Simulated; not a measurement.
**BSiNH (sextet): trial inputs and their diagnosis**

2 inputs are run for BSiNH (sextet) as typed; the log has to tell whether the result can be used and what must change.

Program: an electronic-structure code, Gaussian basis. Level of theory: the settings change from run to run. These are calculated values, not measurements.

18 further runs of the same task are left out: 8 that didn't finish, 10 set aside as unsound or not needed. Runs told in other sessions of the task aren't counted.

## Step 1: The geometry

The geometry is a PBE0/def2-TZVP stationary point (not a proven minimum) of the parent state, kept for this charge and spin.

4 atoms, charge 0, spin multiplicity 6.

Atoms are counted from 1 here; the program's logs count them from 0.

Bond lengths: B1–Si2 1.920 Å, Si2–N3 1.668 Å, Si2–H4 1.486 Å. Angles: B1–Si2–N3 121.8°, B1–Si2–H4 115.6°, N3–Si2–H4 122.6°.

## Step 2: Input 1

The input, in.yaml:

```yaml
crystal:
  periodic: [false, false, false]
  atoms:
    - {symbol: B, position_ang: [0.000000, -0.564500, 1.717940]}
    - {symbol: Si, position_ang: [0.000000, 0.370053, 0.040934]}
    - {symbol: N, position_ang: [0.000000, -0.439646, -1.417676]}
    - {symbol: H, position_ang: [0.000000, 1.852957, 0.133591]}
basis:
  gaussian: {orbitals: def2-SVP}
magnetization: {spin_polarized: false, initial_magnetization: 5}
hamiltonian: {xc: pbe}
correlation: {method: fic_mrcisd_q, electrons: outside_noble_gas, active_space: {window: {electrons: 7, orbitals: 7}}}
```

On the command line:

```sh
$ dft run in.yaml --threads 1 --pin off --events-out ev --progress --plain --max-ram 2393MiB
```

The log of the run:

```text
Error: invalid value for `correlation.active_space`: it starts from restricted Hartree–Fock orbitals; set hamiltonian.xc: hf without magnetization.spin_polarized
```


What is wrong: The run was refused. An active space is asked on a functional's orbitals. To mend it, start from Hartree-Fock.

## Step 3: Input 2

The input, in.yaml:

```yaml
crystal:
  periodic: [false, false, false]
  atoms:
    - {symbol: B, position_ang: [0.000000, -0.564500, 1.717940]}
    - {symbol: Si, position_ang: [0.000000, 0.370053, 0.040934]}
    - {symbol: N, position_ang: [0.000000, -0.439646, -1.417676]}
    - {symbol: H, position_ang: [0.000000, 1.852957, 0.133591]}
basis:
  gaussian: {orbitals: def2-SVP}
magnetization: {spin_polarized: false, initial_magnetization: 5}
correlation: {method: caspt2, electrons: valence}
```

The command is unchanged.

The log of the run:

```text
Error: YAML parse error: error: line 11 column 23: unknown variant `caspt2`, expected one of mp2, rpa, ccsd, ccsd_t, bccd, bccd_t, ccsdt, ccsdt_q, ccsdt_q_b, ccsdtq, fci, sc_nevpt2, fic_nevpt4_sd, fic_mrcisd_q, fic_mrcisd_q_relaxed
  --> <input>:11:23
   |
 9 |   gaussian: {orbitals: def2-SVP}
10 | magnetization: {spin_polarized: false, initial_magnetization: 5}
11 | correlation: {method: caspt2, electrons: valence}
   |                       ^ unknown variant `caspt2`, expected one of mp2, rpa, ccsd, ccsd_t, bccd, bccd_t, ccsdt, ccsdt_q, ccsdt_q_b, ccsdtq, fci, sc_nevpt2, fic_nevpt4_sd, fic_mrcisd_q, fic_mrcisd_q_relaxed
```


Diagnosis: The run was refused. The method's name isn't one that the program knows. To mend it, name one from the list in the message.

## Step 4: How the runs ended

```csv
input,level,ended,cause,time
1,"MRCISD+Q(7,7)/def2-SVP",refused,an active space is asked on a functional's orbitals,0.03 s
2,'caspt2'/def2-SVP,refused,the method's name isn't one that the program knows,0.03 s
```

2 refused.
